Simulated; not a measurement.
The input, for the program:

```yaml
crystal:
  periodic: [false, false, false]
  atoms:
    - {symbol: B, position_ang: [0.000000, 0.000000, 0.000000]}
    - {symbol: B, position_ang: [0.000000, 0.000000, 1.640578]}
basis:
  gaussian: {orbitals: def2-SVP}
magnetization: {spin_polarized: true, initial_magnetization: 0}
correlation: {method: ccsdt, electrons: outside_noble_gas, diis_vectors: 2}
accuracy: high
scf: {omitted_lower_state_checks: [cluster_reference]}
output: {forces: true}
```

```sh
$ dft run in.yaml --threads 1 --pin off --events-out ev --progress --plain --max-ram 2393MiB
```

Log:

```
these checks for a lower state are left out or cut short: cluster_reference
561 factors; integrals over basis functions are off by at most 3.3e-9 eV
mean field evaluation 1: about -1332.6236 eV, gradient 4.1e0 eV
mean field evaluation 2: about -1332.6244 eV, gradient 4.1e0 eV
mean field evaluation 4: about -1332.8691 eV, gradient 3.9e-1 eV
mean field evaluation 8: about -1332.8720 eV, gradient 5.4e-7 eV
mean field evaluation 16: about -1333.1817 eV, gradient 2.0e0 eV
mean field evaluation 32: about -1335.6634 eV, gradient 3.1e-6 eV
mean field evaluation 64: about -1334.5936 eV, gradient 5.9e-3 eV
mean field evaluation 96: about -1333.8166 eV, gradient 6.8e-8 eV
mean field evaluation 128: about -1334.5922 eV, gradient 7.5e-9 eV
mean field evaluation 160: about -1335.2341 eV, gradient 8.7e-2 eV
...
cycle 290  -3.55575712 eV  change   -1.2e-2 eV  update   3.3e-3
cycle 291  -3.56331721 eV  change   -7.6e-3 eV  update   3.8e-3
cycle 292  -3.55083351 eV  change    1.2e-2 eV  update   5.5e-3
cycle 293  -3.54369192 eV  change    7.1e-3 eV  update   3.2e-3
cycle 294  -3.52377276 eV  change    2.0e-2 eV  update   3.3e-3
cycle 295  -3.55988828 eV  change   -3.6e-2 eV  update   1.4e-2
cycle 296  -3.60736330 eV  change   -4.7e-2 eV  update   4.7e-3
cycle 297  -3.56732574 eV  change    4.0e-2 eV  update   2.6e-2
cycle 298  -3.54701809 eV  change    2.0e-2 eV  update   6.7e-3
cycle 299  -3.54159157 eV  change    5.4e-3 eV  update   3.1e-3
Error: not converged in 300 cycles: update norm 3.564e-3, energy change -5.639e-3 eV, smallest ratio of the change in the update to the step in singles and doubles: 2.7e-3
```

The run gave no result to rely on (not converged).

Ran on 1 thread of AMD EPYC 7B13, shared host: 25 s wall, 0.13 GiB peak host memory.
